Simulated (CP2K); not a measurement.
**C2HF2O− (SMILES [O-]/C(F)=C/F), run twice**

Wanted: energy and gradient of C2HF2O−, AM1.

Program for the calculation: CP2K 2026.2.

6 further runs of the same task are left out: 2 that didn't finish, 4 set aside as unsound or not needed.

## Step 1: The molecule

C2HF2O−: 6 atoms, total charge -1, spin state singlet. As SMILES, `[O-]/C(F)=C/F`. The coordinates come from a GFN2-xTB relaxation.

Bond lengths: O1–C2 1.228 Å, C2–F3 1.457 Å, C2–C4 1.344 Å, C4–F5 1.396 Å, C4–H6 1.076 Å. Angles: O1–C2–F3 115.3°, O1–C2–C4 131.7°, F3–C2–C4 113.0°, C2–C4–F5 123.9°, C2–C4–H6 123.8°, F5–C4–H6 112.3°.

## Step 2: First attempt

File molecule.inp:

```
&GLOBAL
   PROJECT molecule
   RUN_TYPE ENERGY_FORCE
   PRINT_LEVEL MEDIUM
&END
&FORCE_EVAL
   METHOD QS
   &DFT
      CHARGE -5
      MULTIPLICITY 1
      &QS
         METHOD AM1
         EPS_DEFAULT 1.0E-10
         &SE
            &COULOMB
               CUTOFF [angstrom] 50
               RC_RANGE [angstrom] 0
            &END
            &EXCHANGE
               CUTOFF [angstrom] 50
               RC_RANGE [angstrom] 0
            &END
         &END
      &END
      # isolated system
      &POISSON
         PERIODIC NONE
         POISSON_SOLVER ANALYTIC
      &END
      # self-consistent field
      &SCF
         SCF_GUESS ATOMIC
         EPS_SCF 1.0E-06
         MAX_SCF 53
         ADDED_MOS 2
         &DIAGONALIZATION
            ALGORITHM STANDARD
         &END
         &MIXING
            METHOD DIRECT_P_MIXING
            ALPHA 0.4
         &END
      &END
      &PRINT
         &MOMENTS
            PERIODIC F
            REFERENCE COM
            MAX_MOMENT 1
         &END
         &MO ON
            ENERGIES T
            OCCUPATION_NUMBERS T
            NDIGITS 6
            &EACH
               QS_SCF 0
            &END
            ADD_LAST NUMERIC
         &END
         &HIRSHFELD OFF
         &END
      &END
   &END
   # structure
   &SUBSYS
      &CELL
         ABC [angstrom] 11.9 13 12.9
         PERIODIC NONE
      &END
      &COORD
         O      4.982615     4.986720     6.398965
         C      5.521565     6.075590     6.223115
         F      5.156155     6.759790     4.989335
         C      6.400315     6.768500     6.967965
         F      6.917385     8.013280     6.605025
         H      6.788105     6.424990     7.910665
      &END
   &END
   # extra output
   &PRINT
      &FORCES ON
      &END
   &END
&END
```

Command:

```console
$ OMP_NUM_THREADS=1 cp2k.psmp molecule.inp > molecule.out
```

The program printed:

```text
CP2K| version string:                                       CP2K version 2026.2
[...]
 GLOBAL| Method name                                                        CP2K
[...]
 GLOBAL| Run type                                                   ENERGY_FORCE
[...]
                             - Atoms:                                          6
[...]
                             - Spherical basis functions:                     21
[...]
 Number of electrons:                                                         34
[...]
     1 P_Mix/Diag. 0.40E+00    0.0     0.72973675       -50.9928107842 -5.10E+01
[...]
    20 DIIS/Diag.  0.41E-06    0.0     0.00000059       -54.5291851323 -4.48E-12
  *** SCF run converged in    20 steps ***
  Core-core repulsion energy [eV]:                           2113.35593760050915
  Core Hamiltonian energy [eV]:                             -2825.80704492831228
  Two-electron integral energy [eV]:                        -1542.72696138221886
  Electronic energy [eV]:                                   -3597.17052561942182
  Total energy [eV]:                                        -1483.81458801891245
  Atomic reference energy [eV]:                              1555.01005796087702
  Heat of formation [kcal/mol]:                              1641.80667009123795
[...]
 SE_DIPOLE| Moment [Debye]          2.89234393      -5.14399430       9.51380209
 SE_DIPOLE| Derivative [a.u.]       0.00000000       0.00000000       0.00000000
 ENERGY| Total FORCE_EVAL ( QS ) energy [hartree]            -54.529185132252906
 FORCES| Atomic forces [hartree/bohr]
 FORCES|   Atom     x               y               z               |f|
 FORCES|      1 -1.71533454E-01 -3.13674929E-01  2.48902027E-02   3.58378584E-01
 FORCES|      2  1.16379854E-02  1.25453903E-01 -1.02147489E-01   1.62198131E-01
 FORCES|      3 -6.31855173E-02  3.43026891E-02 -1.33041496E-01   1.51225407E-01
 FORCES|      4  7.68395197E-02  8.88549910E-02  3.98780607E-02   1.24055556E-01
 FORCES|      5  5.58495034E-02  1.51484416E-01 -5.56147433E-02   1.70762100E-01
 FORCES|      6  9.03919629E-02 -8.64210696E-02  2.26035465E-01   2.58324098E-01
 FORCES| Sum     0.00000000E+00 -7.77156117E-16  6.10622664E-16
 FORCES| Total atomic force                                       9.88347949E-16
[...]
```

Run time: 0.22 s. Hardware: 1 thread of Arm Neoverse V2, shared host.

## Step 3: Reading the log

The run finished; that doesn't make the result usable.

Cause: the charge typed isn't that of the species meant. To mend it: charge -1 in place of -5.

## Step 4: Second attempt

File run.inp:

```
&GLOBAL
  PROJECT run
  RUN_TYPE ENERGY_FORCE
  PRINT_LEVEL MEDIUM
&END GLOBAL
&FORCE_EVAL
  METHOD Quickstep
  &DFT
    CHARGE -1
    MULTIPLICITY 1
    # Quickstep
    &QS
      METHOD AM1
      EPS_DEFAULT 1.0E-10
      &SE
        &COULOMB
          CUTOFF [angstrom] 50
          RC_RANGE [angstrom] 0
        &END COULOMB
        &EXCHANGE
          CUTOFF [angstrom] 50
          RC_RANGE [angstrom] 0
        &END EXCHANGE
      &END SE
    &END QS
    # cluster boundary conditions
    &POISSON
      PERIODIC NONE
      POISSON_SOLVER ANALYTIC
    &END POISSON
    # SCF settings
    &SCF
      SCF_GUESS ATOMIC
      EPS_SCF 1.0E-06
      MAX_SCF 80
      ADDED_MOS 2
      &DIAGONALIZATION
        ALGORITHM STANDARD
      &END DIAGONALIZATION
      &MIXING
        METHOD DIRECT_P_MIXING
        ALPHA 0.4
      &END MIXING
    &END SCF
    # extra output
    &PRINT
      &MOMENTS
        PERIODIC F
        REFERENCE COM
        MAX_MOMENT 1
      &END MOMENTS
      &MO ON
        ENERGIES T
        OCCUPATION_NUMBERS T
        NDIGITS 6
        &EACH
          QS_SCF 0
        &END EACH
        ADD_LAST NUMERIC
      &END MO
      &HIRSHFELD OFF
      &END HIRSHFELD
    &END PRINT
  &END DFT
  &SUBSYS
    &CELL
      ABC [angstrom] 11.9 13 12.9
      PERIODIC NONE
    &END CELL
    &COORD
      O      4.982615     4.986720     6.398965
      C      5.521565     6.075590     6.223115
      F      5.156155     6.759790     4.989335
      C      6.400315     6.768500     6.967965
      F      6.917385     8.013280     6.605025
      H      6.788105     6.424990     7.910665
    &END COORD
  &END SUBSYS
  # extra output
  &PRINT
    &FORCES ON
    &END FORCES
  &END PRINT
&END FORCE_EVAL
```

Command:

```console
$ OMP_NUM_THREADS=1 cp2k.psmp -i run.inp > run.out 2>&1
```

The program printed:

```text
CP2K| version string:                                       CP2K version 2026.2
[...]
 GLOBAL| Method name                                                        CP2K
[...]
 GLOBAL| Run type                                                   ENERGY_FORCE
[...]
                             - Atoms:                                          6
[...]
                             - Spherical basis functions:                     21
[...]
 Number of electrons:                                                         30
[...]
     1 P_Mix/Diag. 0.40E+00    0.0     0.64796565       -51.9868686130 -5.20E+01
[...]
    18 DIIS/Diag.  0.17E-06    0.0     0.00000016       -57.3860359669 -2.07E-12
  *** SCF run converged in    18 steps ***
  Core-core repulsion energy [eV]:                           2113.35593760050915
  Core Hamiltonian energy [eV]:                             -2637.28800659003855
  Two-electron integral energy [eV]:                        -2075.24276742359780
  Electronic energy [eV]:                                   -3674.90939030183790
  Total energy [eV]:                                        -1561.55345270132830
  Atomic reference energy [eV]:                              1555.01005796087702
  Heat of formation [kcal/mol]:                              -150.89427935049994
[...]
 SE_DIPOLE| Moment [Debye]         -0.81681060      -1.54149426       0.17387837
 SE_DIPOLE| Derivative [a.u.]       0.00000000       0.00000000       0.00000000
 ENERGY| Total FORCE_EVAL ( QS ) energy [hartree]            -57.386035966895335
 FORCES| Atomic forces [hartree/bohr]
 FORCES|   Atom     x               y               z               |f|
 FORCES|      1 -3.14639463E-02 -4.93992180E-02 -3.21289270E-03   5.86565029E-02
 FORCES|      2 -1.09768990E-02  6.96008991E-02 -8.36426647E-02   1.09365775E-01
 FORCES|      3  4.98668853E-03 -4.26221537E-02  4.84595625E-02   6.47290062E-02
 FORCES|      4  4.93186220E-02  5.80130615E-02  2.31836873E-02   7.95947557E-02
 FORCES|      5 -1.48788030E-02 -3.11708826E-02  6.11374171E-03   3.50767806E-02
 FORCES|      6  3.01433775E-03 -4.42170630E-03  9.09856591E-03   1.05556440E-02
 FORCES| Sum    -4.99600361E-16 -2.22044605E-16  3.88578059E-16
 FORCES| Total atomic force                                       6.70743792E-16
[...]
```

Wall time 0.22 s (1 thread of Arm Neoverse V2, shared host).

## Step 5: Summary of results

At AM1:

| quantity | value |
| --- | --- |
| total energy | -57.38604 Eh |
| HOMO energy | -2.70 eV |
| LUMO energy | 7.52 eV |
| HOMO–LUMO gap | 10.21 eV |
| heat of formation at this unrelaxed shape | -150.9 kcal/mol |
| largest force on an atom | 5.624 eV/Å |

The largest force is 5.62 eV/Å: the shape isn't a stationary point for this species at this level.
